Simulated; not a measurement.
Input (B3LYP-D3(BJ)/def2-TZVP):

Input:
```yaml
crystal:
  periodic: [false, false, false]
  atoms:
    - {symbol: O, position_ang: [0.00554150, 1.08464576, -0.19057130]}
    - {symbol: O, position_ang: [0.02433851, 0.01367730, 0.42666986]}
    - {symbol: O, position_ang: [0.01653364, -1.06046063, -0.18527477]}
basis:
  gaussian:
    orbitals: def2-TZVP
hamiltonian:
  xc: b3lyp
  dispersion: d3bj
relax: {f_tol: 0.002, max_steps: 150}
```

End of the output:

```
reference -6136.50116362 eV, -225.5122582933 hartree; 12, 12 occupied and 81, 81 virtual orbitals, 453 factors
relax step   3: F+E_penalty+E_count = -6136.53503057 eV  Δ(F+E_penalty+E_count) = -3.890e-3 eV  max|allowed force component| = 1.962e-2 eV/Å  Δτ_max = 0.0076 Å  (32 SCF iters, accepted)
these checks for a lower state are left out or cut short: starts, cluster_reference, orbital_swaps, neighbouring_geometries, increment
integrals: 0.01 GiB planned
453 factors; their error is unknown
mean field: 0.19 GiB planned
mean field -6136.50102111 eV, -225.5122530559 hartree, gradient 2.6e-5 eV, S^2 0.000000; 0 other end points of the search recorded, 0 dependent functions left out
the calculation of the forces begins
reference -6136.50116944 eV, -225.5122585069 hartree; 12, 12 occupied and 81, 81 virtual orbitals, 453 factors
relax step   4: F+E_penalty+E_count = -6136.53503395 eV  Δ(F+E_penalty+E_count) = -3.377e-6 eV  max|allowed force component| = 1.136e-2 eV/Å  Δτ_max = 0.0007 Å  (34 SCF iters, accepted)
these checks for a lower state are left out or cut short: starts, cluster_reference, orbital_swaps, neighbouring_geometries, increment
integrals: 0.01 GiB planned
453 factors; their error is unknown
mean field: 0.19 GiB planned
mean field -6136.50102429 eV, -225.5122531730 hartree, gradient 2.6e-5 eV, S^2 0.000000; 0 other end points of the search recorded, 0 dependent functions left out
the calculation of the forces begins
reference -6136.50117262 eV, -225.5122586237 hartree; 12, 12 occupied and 81, 81 virtual orbitals, 453 factors
relax step   5: F+E_penalty+E_count = -6136.53503818 eV  Δ(F+E_penalty+E_count) = -4.233e-6 eV  max|allowed force component| = 5.208e-5 eV/Å  Δτ_max = 0.0003 Å  (33 SCF iters, accepted)
integrals: 0.01 GiB planned
453 factors; their error is unknown
mean field: 0.19 GiB planned
mean field evaluation 64: about -6136.5010 eV, gradient 2.0e-2 eV
mean field -6136.50102429 eV, -225.5122531730 hartree, gradient 2.6e-5 eV, S^2 0.000000; 1 other end points of the search recorded, 0 dependent functions left out
the calculation of the forces begins
reference -6136.50117262 eV, -225.5122586237 hartree; 12, 12 occupied and 81, 81 virtual orbitals, 453 factors
Total energy: -6136.53518651 eV, -225.5135086111 hartree
Atom 0 at     0.005320     1.088209    -0.199950 Å, force     0.000001    -0.000013     0.000026 eV/Å
Atom 1 at     0.024744     0.013726     0.445409 Å, force    -0.000001    -0.000000    -0.000052 eV/Å
Atom 2 at     0.016349    -1.064072    -0.194636 Å, force     0.000000     0.000013     0.000026 eV/Å
Dipole moment:     0.003022     0.000360     0.139643 e Å
```
